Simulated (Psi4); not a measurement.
# HF/3-21G run of B2H4F− (SMILES B[BH2-]F)

Aim: the vertical ionisation energy of B2H4F− at HF/3-21G, from 2 runs. 

Program for the calculation: Psi4 1.11.

6 further runs of the same task are left out: 5 that didn't finish, 1 set aside as unsound or not needed.

## (1) Starting point

B2H4F− has 7 atoms, charge -1, and is taken as a singlet. As SMILES, `B[BH2-]F`. The shape is that of a GFN2-xTB optimisation.

Bond lengths: B1–B2 1.681 Å, B2–F3 1.482 Å, B1–H4 1.197 Å, B1–H5 1.194 Å, B2–H6 1.236 Å, B2–H7 1.237 Å. Angles: B1–B2–F3 115.0°, B1–B2–H6 111.7°, B1–B2–H7 111.7°, F3–B2–H6 105.7°, F3–B2–H7 105.6°, B2–B1–H4 120.9°, B2–B1–H5 127.4°, H6–B2–H7 106.6°, H4–B1–H5 111.7°.

## (2) The energy at HF/3-21G

Input file b2fh4.inp:

```
memory 1600 mb

molecule molecule1 {
  -1 1
  B     -0.557490    -0.547080    -0.606600
  B      0.368860     0.392230     0.434760
  F      1.833710     0.217080     0.299000
  H     -1.752900    -0.488230    -0.588920
  H     -0.165490    -1.324120    -1.424330
  H      0.111990     0.150390     1.619360
  H      0.161310     1.599740     0.266740
  symmetry c1
}

set puream true
set e_convergence 1e-09
set d_convergence 1e-08
set scf_type pk

result, w = energy('scf/3-21G', return_wfn=True)
```

Run with:

```
$ psi4 b2fh4.inp b2fh4.out -n 1
```

b2fh4.out:

```text
[...]
  Running in c1 symmetry.
[...]
  Nuclear repulsion =   54.246339642168934
[...]
  Multiplicity = 1
[...]
  Nalpha       = 12
  Nbeta        = 12
[...]
    Number of basis functions: 35
[...]
   @RHF iter   1:  -150.24635824633040   -1.20976e+00   9.45330e-03 ADIIS/DIIS
[...]
   @RHF iter  10:  -150.30770536623075   -4.46221e-12   9.75102e-09 DIIS
[...]
    Orbital Energies [Eh]
    ---------------------
    Doubly Occupied:
       1A    -25.820237     2A     -7.327523     3A     -7.283269
       4A     -1.234219     5A     -0.514655     6A     -0.430365
       7A     -0.340715     8A     -0.340652     9A     -0.310740
      10A     -0.264072    11A     -0.176907    12A     -0.151477
[...]
  @RHF Final Energy:  -150.30770536623075
   => Energetics <=
    Nuclear Repulsion Energy =             54.2463396421689339
    One-Electron Energy =                -320.7184294031383729
    Two-Electron Energy =                 116.1643843947386756
    Total Energy =                       -150.3077053662307492
[...]
 Multipole Moments:
 ------------------------------------------------------------------------------------
     Multipole            Electronic (a.u.)      Nuclear  (a.u.)        Total (a.u.)
 ------------------------------------------------------------------------------------
 L = 1.  Multiply by 2.5417464519 to convert [e a0] to [Debye]
 Dipole X            :          3.9523790           -3.7130195            0.2393594
 Dipole Y            :         -0.1886303           -0.1624810           -0.3511112
 Dipole Z            :         -0.0559886           -0.3104543           -0.3664430
 Magnitude           :                                                    0.5611172
[...]
```

Wall time 2.6 s (1 thread of Intel Xeon Platinum 8259CL at 2.50GHz (Skylake/Cascade Lake), shared host); peak memory 0.18 GiB.

## (3) Doublet neutral B2H4F: energy and forces at UHF/3-21G

Input file b2fh4.xyz:

```xyz
7
B2FH4
B     -0.557490    -0.547080    -0.606600
B      0.368860     0.392230     0.434760
F      1.833710     0.217080     0.299000
H     -1.752900    -0.488230    -0.588920
H     -0.165490    -1.324120    -1.424330
H      0.111990     0.150390     1.619360
H      0.161310     1.599740     0.266740
```

Input file calc.py:

```python
import psi4

psi4.set_memory(1600000000)
psi4.set_num_threads(1)
psi4.core.set_output_file('run.log', False)

with open('b2fh4.xyz') as f:
    atoms = ''.join(f.readlines()[2:])
molecule = psi4.geometry('0 2\n' + atoms + 'symmetry c1')

options = {'basis': '3-21G', 'reference': 'uhf', 'puream': True, 'e_convergence': 1e-09, 'd_convergence': 1e-08, 'scf_type': 'pk', 'maxiter': 200}
psi4.set_options(options)

energy_value, wavefunction = psi4.gradient("hf", return_wfn=True)
print('gradient / Eh bohr^-1')
print(energy_value.np.round(6))
print(f'energy = {wavefunction.energy():.10f} Eh')
for k, v in sorted(psi4.core.scalar_variables().items()):
    print(f'{k:45s} {v:18.10f}')
```

Run with:

```
$ python calc.py
```

run.log, shortened:

```text
[...]
  Running in c1 symmetry.
[...]
  Nuclear repulsion =   54.246339642168934
[...]
  Multiplicity = 2
[...]
  Nalpha       = 12
  Nbeta        = 11
[...]
    Number of basis functions: 35
[...]
   @UHF iter   1:  -150.15250777384841   -1.11591e+00   7.50599e-03 ADIIS/DIIS
[...]
   @UHF iter  19:  -150.19584626456486   -3.55271e-12   8.07022e-09 DIIS
[...]
   @S^2 Observed:                7.595296292E-01
[...]
  @UHF Final Energy:  -150.19584626456486
   => Energetics <=
    Nuclear Repulsion Energy =             54.2463396421689339
    One-Electron Energy =                -314.1078738651445974
    Two-Electron Energy =                 109.6656879584107855
    Total Energy =                       -150.1958462645648638
  UHF NO Occupations:
  HONO-2 :   10  A 1.9990193
  HONO-1 :   11  A 1.9974135
[...]
 Multipole Moments:
 ------------------------------------------------------------------------------------
     Multipole            Electronic (a.u.)      Nuclear  (a.u.)        Total (a.u.)
 ------------------------------------------------------------------------------------
 L = 1.  Multiply by 2.5417464519 to convert [e a0] to [Debye]
 Dipole X            :          2.6152415           -3.7130195           -1.0977780
 Dipole Y            :         -0.2146330           -0.1624810           -0.3771140
 Dipole Z            :         -0.1338859           -0.3104543           -0.4443402
 Magnitude           :                                                    1.2428877
[...]
  -Total Gradient:
     Atom            X                  Y                   Z
    ------   -----------------  -----------------  -----------------
       1        0.053691737477     0.035665999959     0.040415862380
       2       -0.122252653761    -0.058964697729    -0.067456630219
       3        0.058791108006     0.005228030640     0.007589187381
       4       -0.008791065995    -0.012540182012    -0.013820583610
       5       -0.018541413010    -0.008899907299    -0.010256626130
       6        0.018637504753     0.023502391668     0.018186397680
       7        0.018464782531     0.016008364772     0.025342392518
[...]
```

The script printed:

```text
gradient / Eh bohr^-1
[[ 0.053692  0.035666  0.040416]
 [-0.122253 -0.058965 -0.067457]
 [ 0.058791  0.005228  0.007589]
 [-0.008791 -0.01254  -0.013821]
 [-0.018541 -0.0089   -0.010257]
 [ 0.018638  0.023502  0.018186]
 [ 0.018465  0.016008  0.025342]]
energy = -150.1958462646 Eh
CURRENT ENERGY                                   -150.1958462646
CURRENT REFERENCE ENERGY                         -150.1958462646
DD SOLVATION ENERGY                                 0.0000000000
HF KINETIC ENERGY                                 149.6046282286
HF POTENTIAL ENERGY                              -299.8004744931
HF TOTAL ENERGY                                  -150.1958462646
HF VIRIAL RATIO                                     2.0039518700
NUCLEAR REPULSION ENERGY                           54.2463396422
ONE-ELECTRON ENERGY                              -314.1078738651
PCM POLARIZATION ENERGY                             0.0000000000
PE ENERGY                                           0.0000000000
SCF ITERATION ENERGY                             -150.1958462646
SCF ITERATIONS                                     19.0000000000
SCF TOTAL ENERGY                                 -150.1958462646
TWO-ELECTRON ENERGY                               109.6656879584
```

Wall time 3.6 s (1 thread of Intel Xeon Platinum 8259CL at 2.50GHz (Skylake/Cascade Lake), shared host); peak memory 0.18 GiB.

## (4) Summary of results

At HF/3-21G:

| quantity | value |
| --- | --- |
| singlet B2H4F−: total energy | -150.30771 Eh |
| singlet B2H4F−: HOMO energy | -4.12 eV |
| singlet B2H4F−: LUMO energy | 8.02 eV |
| singlet B2H4F−: HOMO–LUMO gap (to an unbound level, set by the basis) | 12.14 eV |
| doublet neutral B2H4F: total energy | -150.19585 Eh |
| doublet neutral B2H4F: dipole moment | 3.16 D |
| doublet neutral B2H4F: HOMO energy (highest over α and β) | -11.90 eV |
| doublet neutral B2H4F: LUMO energy (lowest over α and β) | -1.97 eV |
| doublet neutral B2H4F: ⟨S²⟩ | 0.760 |
| doublet neutral B2H4F: largest force on an atom | 7.794 eV/Å |
| vertical detachment energy (to the doublet neutral) | 3.044 eV |

In words: The vertical ionisation energy comes to 3.04 eV (70 kcal/mol). −ε(HOMO) before ionisation, 4.12 eV, is 1.08 eV above this ionisation energy.
